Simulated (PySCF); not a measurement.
# [CF3]− (SMILES F[C-](F)F): NEVPT2(2,2)/STO-3G

What is the energy change on altering one bond length of [CF3]− at NEVPT2(2,2)/STO-3G? The job is set up through a Python script.

The results are computed with PySCF 2.14.0.

19 further runs of the same task are left out: 7 that didn't finish, 12 set aside as unsound or not needed.

### 1 The structure to begin with

[CF3]− has 4 atoms, charge -1, and is taken as a singlet. As SMILES, `F[C-](F)F`. The shape is that of a PBE0-D4/def2-TZVPD optimisation.

Bond lengths: F1–C2 1.420 Å, C2–F3 1.420 Å, C2–F4 1.420 Å. Angles: F1–C2–F3 100.0°, F1–C2–F4 100.0°, F3–C2–F4 100.0°.

### 2 A single-point energy at NEVPT2(2,2)/STO-3G

Contents of run.py:

```python
# F[C-](F)F
import numpy
from pyscf import gto, scf, mp, mcscf, mrpt

molecule = gto.Mole()
molecule.atom = '''
F     -1.222100     0.038800     0.331900
C     -0.066700    -0.100500    -0.481500
F      0.670200    -1.034400     0.293700
F      0.618700     1.096100    -0.144200
'''
molecule.charge = -1
molecule.verbose = 3
molecule.max_memory = 1860
molecule.basis = 'sto-3g'
molecule.build()

mf = molecule.RHF()
mf.conv_tol = 1e-10
mf.kernel()
if not mf.converged:
    mf = mf.newton().run(mf.mo_coeff, mf.mo_occ)

pt = mp.MP2(scf.addons.convert_to_uhf(mf)).run()
noons, natorbs = mcscf.addons.make_natural_orbitals(pt)
print('natural occupations', numpy.round(noons[:40], 4))
cas = mcscf.CASSCF(mf, 2, 2)
cas.fix_spin_(ss=0.0)
cas.natorb = True
cas.kernel(natorbs)
e_pt2 = mrpt.NEVPT(cas).kernel()
e_tot = cas.e_tot + e_pt2
print('Final energy', e_tot)
```

Started as:

```sh
$ OMP_NUM_THREADS=1 python run.py
```

The log of the run:

```text
converged SCF energy = -331.316349577863
E(UMP2) = -331.39130408991  E_corr = -0.0749545120461722
E(SCS-UMP2) = -331.398479521012  E_corr = -0.0821299431484512
natural occupations [2.     2.     2.     2.     1.9997 1.9996 1.9996 1.9988 1.9988 1.9987
 1.9982 1.9975 1.9975 1.9939 1.9863 1.9844 1.9844 0.0212 0.0212 0.0202]
CASSCF energy = -331.337794519785
CASCI E = -331.337794519785  E(CI) = -1.18577891253187  S^2 = 0.0000000
Sr    (-1)',   E = 0.00000000008089
Si    (+1)',   E = -0.00000000005994
Sijrs (0)  ,   E = -0.04132451635922
Sijr  (+1) ,   E = -0.00827362214777
Srsi  (-1) ,   E = -0.00026422175485
Srs   (-2) ,   E = -0.00005552114317
Sij   (+2) ,   E = -0.00182953128065
Sir   (0)' ,   E = -0.00698205841674
Nevpt2 Energy = -0.058729471081434
Final energy -331.3965239908669
```

It took 1.1 s on 1 thread of Intel Xeon Platinum 8488C (Sapphire Rapids), shared host; peak memory 0.12 GiB.

### 3 The distorted shape

Contents of calc.py:

```python
import numpy
from pyscf import gto, scf, mp, mcscf, mrpt

system = gto.M(
    atom='''
F     -2.608605     0.205963     1.307998
C     -0.066700    -0.100500    -0.481500
F      0.670200    -1.034400     0.293700
F      0.618700     1.096100    -0.144200
''',
    verbose=3,
    charge=-1,
    basis='sto-3g',
    spin=0,
    max_memory=1860,
)

mf = scf.RHF(system)
mf.conv_tol = 1e-10
mf.kernel()
if not mf.converged:
    mf = mf.newton().run(mf.mo_coeff, mf.mo_occ)

pt = mp.MP2(scf.addons.convert_to_uhf(mf)).run()
noons, natorbs = mcscf.addons.make_natural_orbitals(pt)
print('natural occupations', numpy.round(noons[:40], 4))
cas = mcscf.CASSCF(mf, 2, 2)
cas.fix_spin_(ss=0.0)
cas.natorb = True
cas.kernel(natorbs)
e_pt2 = mrpt.NEVPT(cas).kernel()
e_final = cas.e_tot + e_pt2
print(f'total energy: {e_final:.8f} hartree')
```

Started as:

```sh
$ OMP_NUM_THREADS=1 python calc.py
```

The log of the run:

```text
converged SCF energy = -331.041225360173
E(UMP2) = -331.19747955658  E_corr = -0.156254196407275
E(SCS-UMP2) = -331.213563890268  E_corr = -0.172338530095639
natural occupations [2.     2.     2.     2.     1.9997 1.9996 1.9996 1.9995 1.9995 1.9978
 1.9973 1.9908 1.9899 1.988  1.9764 1.9759 1.6674 0.3611 0.0288 0.0286]
CASSCF energy = -331.190803415462
CASCI E = -331.190803415462  E(CI) = -0.497573703826788  S^2 = 0.0000000
Sr    (-1)',   E = -0.00000000000273
Si    (+1)',   E = -0.00000000006827
Sijrs (0)  ,   E = -0.04096915353569
Sijr  (+1) ,   E = -0.01012689337719
Srsi  (-1) ,   E = -0.00005015428471
Srs   (-2) ,   E = -0.00000012949374
Sij   (+2) ,   E = -0.00006331116455
Sir   (0)' ,   E = -0.00267477879785
Nevpt2 Energy = -0.053884420724727
total energy: -331.24468784 hartree
```

Run time: 0.95 s. Hardware: 1 thread of Intel Xeon Platinum 8488C (Sapphire Rapids), shared host; peak memory 0.12 GiB.

### 4 Summary of results

Level: NEVPT2(2,2)/STO-3G.

```
                                                              quantity          value
                                             first shape: total energy  -331.39652 Eh
                      first shape: HOMO energy (Hartree–Fock orbitals)        2.70 eV
                      first shape: LUMO energy (Hartree–Fock orbitals)       25.45 eV
    first shape: HOMO–LUMO gap (to an unbound level, set by the basis)       22.74 eV
                                         distorted shape: total energy  -331.24469 Eh
                  distorted shape: HOMO energy (Hartree–Fock orbitals)        6.17 eV
                  distorted shape: LUMO energy (Hartree–Fock orbitals)       11.70 eV
distorted shape: HOMO–LUMO gap (to an unbound level, set by the basis)        5.53 eV
     energy change with the F1–C2 bond stretched from 1.420 to 3.124 Å       4.132 eV
```

**Reading.** With the F1–C2 bond stretched from 1.420 to 3.124 Å the energy rises by 4.13 eV (399 kJ/mol). The first shape isn't relaxed at this level, so the change isn't measured from a minimum. The minimal basis adds a large error of its own. Mulliken charges (first shape) of the mean-field density run from -0.33 on F3 to -0.02 on C2; they depend strongly on the basis. The HOMO (first shape) lies at positive energy, 2.70 eV: the electron is unbound at this level or held by a compact basis; values depend on the basis. The HOMO (distorted shape) lies at positive energy, 6.17 eV: the electron is unbound at this level or held by a compact basis; values depend on the basis.
